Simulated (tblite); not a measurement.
# SiH4S2 (Si(SH)2H2): GFN1-xTB (GB ε = 2.0, born kernel still)

Aim: the energy change on altering one bond length of SiH4S2 (Si(SH)2H2) at GFN1-xTB (GB ε = 2.0, born kernel still), from 2 runs. Input form: an ASE script.

The calculation is run with tblite 0.8.0.

8 further runs of the same task are left out: 1 that didn't finish, 7 set aside as unsound or not needed.

### Step 1. The molecule

The species is SiH4S2 (7 atoms), meant as a singlet with charge 0. As SMILES, `[H][Si]([H])(S)S`. The coordinates come from a GFN2-xTB relaxation. This is one conformer, not always the lowest.

Bond lengths: Si1–S2 2.149 Å, Si1–S4 2.149 Å, S2–H3 1.326 Å, S4–H5 1.326 Å, Si1–H6 1.449 Å, Si1–H7 1.449 Å. Angles: S2–Si1–S4 111.0°, Si1–S2–H3 97.0°, S2–Si1–H6 110.7°, S2–Si1–H7 104.1°, S4–Si1–H6 104.1°, S4–Si1–H7 110.7°, Si1–S4–H5 97.0°, H6–Si1–H7 116.4°.

### Step 2. A single-point energy at GFN1-xTB (GB ε = 2.0, born kernel still)

run.py

```python
"""GFN1-xTB single point with ASE"""
import json
import numpy as np
from ase.io.zmatrix import parse_zmatrix
from tblite.ase import TBLite
from ase.units import kcal, mol as mol_
from ase.units import Debye

system = parse_zmatrix("""
Si
S 1 2.148805
H 2 1.32557 1 97.03197
S 1 2.149489 2 110.99036 3 47.63104
H 4 1.325543 1 96.99788 2 47.47251
H 1 1.448796 2 110.72067 3 -67.43805
H 1 1.448786 6 116.38322 4 -122.08976
""")
start = system.get_positions()

system.calc = TBLite(method="GFN1-xTB", charge=0, solvation=("gb", 2.0, "still"))
print(f"Energy: {system.get_potential_energy() / (kcal / mol_):.6f} kcal/mol")
print(f"Dipole: {np.linalg.norm(system.get_dipole_moment()) / Debye:.4f} D")
for a, q in zip(system, system.get_charges()):
    print(f"{a.symbol}{a.index + 1} {q:+.4f}")
json.dump(dict(energy=system.get_potential_energy(), forces=system.get_forces().tolist(), dipole=system.get_dipole_moment().tolist(), charges=system.get_charges().tolist(),
               symbols=system.get_chemical_symbols(), start=start.tolist(), final=system.positions.tolist()), open("results.json", "w"))
```

On the command line:

```bash
python run.py
```

Standard output:

```text
------------------------------------------------------------
  cycle        total energy    energy error   density error
------------------------------------------------------------
      1     -11.47113071833  -1.1529338E+01   3.6523856E-01
      2     -11.50122702070  -3.0096302E-02   1.8314032E-01
      3     -11.50198603909  -7.5901839E-04   7.1387978E-02
      4     -11.50310212150  -1.1160824E-03   1.3850858E-02
      5     -11.50322274777  -1.2062628E-04   2.0982603E-03
      6     -11.50322517021  -2.4224411E-06   3.2336353E-04
      7     -11.50322527772  -1.0750631E-07   1.6421537E-04
      8     -11.50322531022  -3.2496867E-08   1.5176178E-05
------------------------------------------------------------

 total:                                   0.004 sec
Energy: -7218.382862 kcal/mol
Dipole: 0.5925 D
Si1 +0.2679
S2 -0.2210
H3 +0.1547
S4 -0.2212
H5 +0.1546
H6 -0.0675
H7 -0.0674
```

Run time: 0.56 s. Hardware: 1 thread of Intel Xeon Platinum 8488C (Sapphire Rapids), shared host.

### Step 3. The distorted shape at the same level

script.py

```python
# GFN1-xTB single point with ASE
import json
import numpy as np
from ase.io.zmatrix import parse_zmatrix
from tblite.ase import TBLite
from ase.units import kJ, mol as mol_
from ase.units import Debye

mol = parse_zmatrix("""
Si
S 1 2.148805
H 2 1.591 1 97.03195
S 1 2.149489 2 110.99036 3 47.63105
H 4 1.325543 1 96.99788 2 47.47251
H 1 1.448796 2 110.72067 3 -67.43804
H 1 1.448786 6 116.38322 4 -122.08976
""")
start = mol.get_positions()

mol.calc = TBLite(method="GFN1-xTB", solvation=("gb", 2.0, "still"))
print(f"E: {mol.get_potential_energy() / (kJ / mol_):.6f} kJ/mol")
print(f"Dipole: {np.linalg.norm(mol.get_dipole_moment()) / Debye:.4f} D")
print("Charges:", np.round(mol.get_charges(), 4))
json.dump(dict(energy=mol.get_potential_energy(), forces=mol.get_forces().tolist(), dipole=mol.get_dipole_moment().tolist(), charges=mol.get_charges().tolist(),
               symbols=mol.get_chemical_symbols(), start=start.tolist(), final=mol.positions.tolist()), open("results.json", "w"))
```

On the command line:

```bash
python script.py
```

Standard output:

```text
------------------------------------------------------------
  cycle        total energy    energy error   density error
------------------------------------------------------------
      1     -11.44781020912  -1.1496620E+01   3.6180104E-01
      2     -11.47999306149  -3.2182852E-02   1.8048737E-01
      3     -11.48084597846  -8.5291697E-04   7.7568011E-02
      4     -11.48200139080  -1.1554123E-03   1.3583445E-02
      5     -11.48213465158  -1.3326078E-04   2.4978254E-03
      6     -11.48213711701  -2.4654307E-06   4.7557099E-04
      7     -11.48213732318  -2.0617537E-07   1.3480905E-04
      8     -11.48213733397  -1.0788977E-08   4.1380384E-05
      9     -11.48213733662  -2.6476865E-09   7.1441505E-06
------------------------------------------------------------

 total:                                   0.004 sec
E: -30146.347429 kJ/mol
Dipole: 0.4490 D
Charges: [ 0.2659 -0.1777  0.1119 -0.2211  0.1545 -0.0672 -0.0664]
```

Wall time 0.56 s (1 thread of Intel Xeon Platinum 8488C (Sapphire Rapids), shared host).

### Step 4. Results

At GFN1-xTB (GB ε = 2.0, born kernel still):

| quantity | value |
| --- | --- |
| first shape: total energy | -11.50323 Eh |
| first shape: dipole moment | 0.59 D |
| first shape: largest force on an atom | 1.607 eV/Å |
| distorted shape: total energy | -11.48214 Eh |
| distorted shape: dipole moment | 0.45 D |
| distorted shape: largest force on an atom | 3.505 eV/Å |
| energy change with the S2–H3 bond stretched from 1.326 to 1.591 Å | 0.574 eV |

**Reading.** With the S2–H3 bond stretched from 1.326 to 1.591 Å the energy rises by 0.57 eV (13.2 kcal/mol). The first shape isn't relaxed at this level, so the change isn't measured from a minimum. The largest force (first shape) is 1.61 eV/Å: the shape isn't a stationary point for this species at this level. Mulliken charges (first shape) run from -0.22 on S4 to +0.27 on Si1. Mulliken charges (distorted shape) run from -0.22 on S4 to +0.27 on Si1.
